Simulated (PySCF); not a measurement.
Species: C3H5ClO.
Z-matrix (Å and degrees, PBE0-D3(BJ)/def2-SVP geometry), rows numbered from 1:
```
C 
C   1  1.3329
Cl  2  1.7544  1  120.81
O   2  1.3333  1  123.50  3   176.04
C   4  1.4120  2  118.42  1   133.13
H   1  1.0907  2  118.65  3   179.24
H   1  1.0883  2  121.03  3    -2.43
H   5  1.0966  4  106.42  2  -179.69
H   5  1.1031  4  111.08  2   -60.66
H   5  1.1013  4  111.19  2    61.18
```

The computed photoelectron lines, unassigned: C 1s: 290.22 (area 1), 292.71 (area 1), 293.53 (area 1) eV; O 1s: 539.52 eV; Cl 1s: 2828.88 eV; Cl 2p3/2: 206.29 eV.

Method: delta-SCF UKS SCAN, pcX-2 on the ionised atom, pcseg-1 elsewhere, spin-free X2C (PySCF). Geometry: PBE0-D3(BJ)/def2-SVP, one conformer, isolated molecule.

Task: Order the carbon atoms by C 1s binding energy.

Result: 290.22 eV: C1 (terminal =CH2 carbon); 292.71 eV: C5 (methoxy carbon); 293.53 eV: C2 (vinylic C–Cl carbon). The listed C 1s values span 3.31 eV, from C1 (bonded to C (double bond) and 2 H) to C2 (bonded to O, Cl and C (double bond)). The widest gap between neighbouring values is 2.49 eV, between 290.22 and 292.71 eV. Summing the Pauling electronegativity differences to the bonded atoms, each weighted by its formal bond order, gives -0.70 for the lowest site and +1.50 for the highest; no listed site has a larger sum than the highest.

Bonded neighbours of each site: C1: C (double bond) and 2 H; C2: O, Cl and C (double bond); Cl3: C; O4: 2 C; C5: O and 3 H.

Task: Express the binding energy of Cl 1s of Cl3 in atomic units and per mole.

Result: 2828.88 eV = 103.9594 Eh = 272945 kJ/mol.

The unrestricted hole states depart most from a pure doublet (⟨S²⟩ = 0.75; over 0.85 named) for C 1s of C2 (0.86), which makes this value less certain. The 2p values add to the ΔSCF energy of one spin-free hole a correction within the shell (spin–orbit coupling, ligand field). 2p1/2 minus 2p3/2 (ligand field included): Cl 1.65 eV.

The run took 65 s of wall time on an Arm Neoverse N1 with one thread, no GPU, shared host.
